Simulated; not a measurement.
Task: a single point from an input written key by key of C5H8, SMILES C1C[C@H]2C[C@@H]12, with the program through its Python package. Give the script and its output. Level of theory: MP2, cc-pVDZ basis, multiplicity 1.

```csv
atom,x (Å),y (Å),z (Å)
C,-0.9584,-0.5612,-0.5959
C,-1.0116,0.6805,0.3198
C,0.4685,0.7163,0.3149
C,1.3658,-0.4298,0.6621
C,0.5199,-0.4851,-0.5711
H,-1.3745,-1.4700,-0.1490
H,-1.4130,-0.4150,-1.5812
H,-1.4971,1.5525,-0.1304
H,-1.4589,0.4982,1.3023
H,0.8731,1.6462,-0.0614
H,1.0920,-1.0599,1.5006
H,2.4346,-0.2960,0.5427
H,0.9597,-0.3768,-1.5534
```

`run_deck.py`
```python
# -*- coding: utf-8 -*-
"""C5H8 through the session interface."""

import dft as az
import numpy as np

DECK = """
crystal:
  periodic: [false, false, false]
  atoms:
    - { symbol: C, position_ang: [-0.9584, -0.5612, -0.5959] }
    - { symbol: C, position_ang: [-1.0116, 0.6805, 0.3198] }
    - { symbol: C, position_ang: [0.4685, 0.7163, 0.3149] }
    - { symbol: C, position_ang: [1.3658, -0.4298, 0.6621] }
    - { symbol: C, position_ang: [0.5199, -0.4851, -0.5711] }
    - { symbol: H, position_ang: [-1.3745, -1.47, -0.149] }
    - { symbol: H, position_ang: [-1.413, -0.415, -1.5812] }
    - { symbol: H, position_ang: [-1.4971, 1.5525, -0.1304] }
    - { symbol: H, position_ang: [-1.4589, 0.4982, 1.3023] }
    - { symbol: H, position_ang: [0.8731, 1.6462, -0.0614] }
    - { symbol: H, position_ang: [1.092, -1.0599, 1.5006] }
    - { symbol: H, position_ang: [2.4346, -0.296, 0.5427] }
    - { symbol: H, position_ang: [0.9597, -0.3768, -1.5534] }
basis:
  gaussian: { orbitals: cc-pVDZ }
correlation:
  method: mp2
output:
  forces: true
"""


def main():
    session = az.Session.from_yaml(DECK)
    rep = session.plan(threads=1).execute().report

    print("reference energy %16.6f eV" % rep["reference_energy_ev"])
    print("total energy     %16.6f eV" % rep["free_energy_ev"])
    print("occupied orbitals outside the frozen core (up, down):", rep["n_occupied"], " frozen:", rep["n_frozen"], " virtual:", rep["n_virtual"])
    symbols = ["C", "C", "C", "C", "C", "H", "H", "H", "H", "H", "H", "H", "H"]
    parts = rep["correlation"]
    for name in ("random_phase", "coupled_cluster", "perturbative"):
        if name in parts:
            print(f"{name:16s} {parts[name]['energy']['hartree']:12.7f} Ha")
    if "second_order" in parts:
        pair = parts["second_order"]
        print(f"MP2 same spin {pair['same_spin']['hartree']:.7f} Ha, opposite spin {pair['opposite_spin']['hartree']:.7f} Ha")

    print("forces (eV/A)")
    for symbol, f in zip(symbols, rep["forces_ev_ang"]):
        print(f"  {symbol:2s} {f[0]:9.4f} {f[1]:9.4f} {f[2]:9.4f}")
    charges = rep["charge_distribution"]
    print("dipole moment", round(4.803205 * float(np.linalg.norm(charges["dipole_moment_e_ang"])), 3), "D")
    print("Mulliken:", [(s, round(q, 3)) for s, q in zip(symbols, charges["mulliken_charges_e"])])


if __name__ == "__main__":
    main()
```

```console
$ python run_deck.py
reference energy     -5276.495888 eV
total energy         -5295.373043 eV
occupied orbitals outside the frozen core (up, down): [14, 14]  frozen: 5  virtual: [91, 91]
MP2 same spin -0.1688655 Ha, opposite spin -0.5248572 Ha
forces (eV/A)
  C    -1.7958   -1.0072    1.2214
  C    -1.7933   -0.9695    1.2466
  C     1.9356    2.9421   -0.5425
  C    -1.7784   -0.6678    0.8012
  C     2.0752   -0.2381   -2.8893
  H    -0.4101   -0.3570   -0.0075
  H     0.1806    0.0322   -0.1957
  H     0.1731    0.1882   -0.0815
  H    -0.4299    0.0892    0.3239
  H     0.8378    0.4395    0.2892
  H    -0.0637   -0.3264    0.4389
  H     0.1974    0.2340   -0.3059
  H     0.8716   -0.3592   -0.2988
dipole moment 0.477 D
Mulliken: [('C', -0.01), ('C', -0.01), ('C', -0.136), ('C', 0.024), ('C', -0.136), ('H', 0.027), ('H', 0.044), ('H', 0.044), ('H', 0.027), ('H', 0.011), ('H', 0.039), ('H', 0.065), ('H', 0.011)]
```

Total energies depend on the basis set; only differences at equal settings carry meaning. The geometry is a force-field or estimated start, not a minimum of this method, and the basis set is short of its limit. The whole script took 4.5 s on 1 thread of Arm Neoverse V1 (shared host), peak memory 0.3 GiB.
